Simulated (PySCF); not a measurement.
Gas-phase reaction: 2 CH3SiF3 + 2 H2 ⇌ 2 CH3SiH2 + 3 F2

Energies from PySCF, thermal terms from the rigid-rotor harmonic-oscillator model, ideal gas at 1 bar. † marks an energy on the PBE0/def2-TZVP geometry and frequencies; other levels use their own. 6-31G* has spherical d functions here. Open shells (unrestricted): CH3SiH2 (multiplicity 2); the rest are closed-shell singlets. B3LYP is the form with VWN-RPA correlation. CH3SiH2: computed as isolated molecules; such fragments, hydroxides, amides, oligomers or adducts are transient or little studied in the gas. The harmonic model lacks anharmonicity and excited electronic states, which grow with temperature; levels with a mode under 35 cm⁻¹ are left out. Internal rotation in CH3SiF3, CH3SiH2 is treated as a harmonic vibration of one conformer, which makes the entropy rough.

ΔH° and ΔS° at 298 K: B3LYP/6-31G* 2662 kJ, 252 J/K; B3LYP/def2-TZVP† 2747 kJ, 251 J/K; BLYP/def2-TZVP† 2644 kJ, 251 J/K.

Task: With the heat capacities included, give log10 K (1 bar) at 500, 600, 800, 1000, 1600 K from B3LYP/6-31G*, B3LYP/def2-TZVP†, BLYP/def2-TZVP†.

Result: 
```
T (K)  B3LYP/6-31G*  B3LYP/def2-TZVP†  BLYP/def2-TZVP†
-----  ------------  ----------------  ---------------
500          -265.1            -274.0           -263.3
600          -218.9            -226.3           -217.4
800          -161.1            -166.8           -160.0
1000         -126.6            -131.1           -125.7
1600          -74.8             -77.7            -74.3
```
